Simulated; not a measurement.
Molecular dynamics of BH4NO

Input:

```yaml
crystal:
  periodic: [false, false, false]
  atoms:
    - { symbol: B, position_ang: [-0.069743, 0.072407, 0.009565] }
    - { symbol: O, position_ang: [0.044447, -0.241012, 1.3559] }
    - { symbol: H, position_ang: [-0.892239, -0.520501, 1.68448] }
    - { symbol: H, position_ang: [0.91449, 0.412612, -0.542731] }
    - { symbol: "N", position_ang: [-1.278206, 0.011162, -0.723751] }
    - { symbol: H, position_ang: [-2.208733, -0.275972, -0.341256] }
    - { symbol: H, position_ang: [-1.333915, 0.259904, -1.735107] }
basis:
  gaussian: { orbitals: STO-3G }
hamiltonian:
  xc: pbe
  dispersion: d4
md:
  timestep: 0.5
  n_steps: 150
  ensemble: nvt_langevin
  temperature: 300.0
  initial_velocities: maxwell_boltzmann
  seed: 854521
  friction: 0.01
```

Launched with:

```bash
$ dft run input.yaml --threads 1 --pin off --max-ram 2048MiB --backend cpu --events-out ev --progress --plain --runs-dir out
```

It starts from a relaxed structure.

Output, in part (step lines, the closing report, with atoms numbered from 0):

```
md step     0: t =     0.00 fs  T =   257.1 K  F+E_penalty+E_count = -4218.52872442 eV  E_kin = 0.232668 eV  (20 SCF iters)
[... lines left out ...]
Total energy: -4218.35825797 eV, -155.0218066744 hartree
Atom 0 at     0.031687    -0.018858     0.010880 Å, force    -1.989594    -0.086940    -0.849082 eV/Å
Atom 1 at    -0.008584     0.077095     1.387500 Å, force    -0.649167     0.879101     0.553523 eV/Å
Atom 2 at    -0.943523     0.443328     1.697049 Å, force     0.611504    -0.616410    -0.423097 eV/Å
Atom 3 at     1.094306    -0.190567    -0.414992 Å, force     0.486504    -0.352925    -0.531134 eV/Å
Atom 4 at    -1.152336     0.004594    -0.849163 Å, force     2.073662    -0.126747     0.626455 eV/Å
Atom 5 at    -2.077878     0.311673    -0.529455 Å, force    -0.923320     0.175561     0.469018 eV/Å
Atom 6 at    -1.177293    -0.185395    -1.878200 Å, force     0.390411     0.128360     0.154317 eV/Å
Dipole moment:    -0.539330     0.145445    -0.097782 e Å
```

The steps, from the saved trajectory:

```tsv
time (fs)	T (K)	potential energy less start (eV)
0	257	0.000
2.5	170	0.068
5	130	0.077
7.5	84	0.118
10	138	0.080
12.5	128	0.082
15	111	0.097
17.5	114	0.115
20	118	0.108
22.5	188	0.059
25	142	0.067
27.5	206	0.027
30	194	0.085
32.5	244	0.066
35	214	0.121
37.5	175	0.145
40	95	0.245
42.5	158	0.214
45	132	0.212
47.5	217	0.155
50	225	0.153
52.5	195	0.160
55	247	0.106
57.5	267	0.091
60	250	0.091
62.5	187	0.138
65	259	0.083
67.5	252	0.088
70	177	0.150
72.5	152	0.172
75	180	0.170
```

The run went to its last step. The mean temperature of the second half is 32 % below the set value. A run of 0.075 ps of so small a system gives no equilibrium averages. Limits of this set-up: minimal basis.

The same pairs are bonded in the first frame and the last. Pairs count as bonded within 1.25 times the sum of covalent radii (0.12 Å more for H–H).

Last frame:

```xyz
7
Properties=species:S:1:pos:R:3
B 0.032 -0.019 0.011
O -0.009 0.077 1.387
H -0.944 0.443 1.697
H 1.094 -0.191 -0.415
N -1.152 0.005 -0.849
H -2.078 0.312 -0.529
H -1.177 -0.185 -1.878
```

Time of the run: 100 s on 1 thread of Arm Neoverse V1, with other jobs on the host, peak memory 0.075 GiB.
